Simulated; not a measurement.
Input file:

```yaml
crystal:
  periodic: [false, false, false]
  atoms:
    - {symbol: As, position_ang: [0.000000, 0.000000, 0.000000]}
    - {symbol: As, position_ang: [0.000000, 0.000000, 2.089000]}
basis:
  gaussian: {orbitals: "6-31G*"}
magnetization: {spin_polarized: false}
hamiltonian: {xc: {name: B3LYP}}
correlation: {method: ccsd_t, frozen_orbitals: {As: 20}}
```

```sh
$ dft run in.yaml --threads 1 --pin off --events-out ev --progress --plain --max-ram 2393MiB
```

(1) What does the program do with this input?

## Answers

(1) Refused. The input was made wrong on purpose (wrong frozen-orbital counts), so the run isn't a sound calculation of what was asked.
```
Error: the typed cores hold 40 orbitals of each spin, and the molecule has 33 alpha and 33 beta electrons, too few to fill them
```

Timing: the CCSD(T)/6-31G* run behind this (2 atoms in its input) lasted 0.12 s of wall time on one thread of Intel Xeon at 2.5 GHz. The host was shared with other jobs. The program was a development build.
